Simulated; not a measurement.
The input, for the program:

```yaml
crystal:
  periodic: [false, false, false]
  atoms:
    - {symbol: Mg, position_ang: [0.000000, 0.000000, 0.874043]}
    - {symbol: Mg, position_ang: [0.000000, 0.000000, -5.216322]}
    - {symbol: H, position_ang: [0.000000, 0.000000, 4.342279]}
basis:
  gaussian: {orbitals: def2-mTZVP}
magnetization: {spin_polarized: false, initial_magnetization: 1}
correlation: {active_space: {window: {electrons: 3, orbitals: 3}, places: [1, 2]}}
```

```sh
$ dft run in.yaml --threads 1 --pin off --events-out ev --progress --plain --max-ram 2393MiB
```

(1) How does this run end?

Results:

(1) Refused. The input was made wrong on purpose (two definitions of the active space), so the run isn't a sound calculation of what was asked.
```
Error: invalid value for `correlation.active_space`: name one of window, places and ras
```

Time and hardware: the run behind this (3 atoms in its input) lasted 0.03 s of wall time on one thread of Arm Neoverse V1. The host was shared, and the program was a development build.
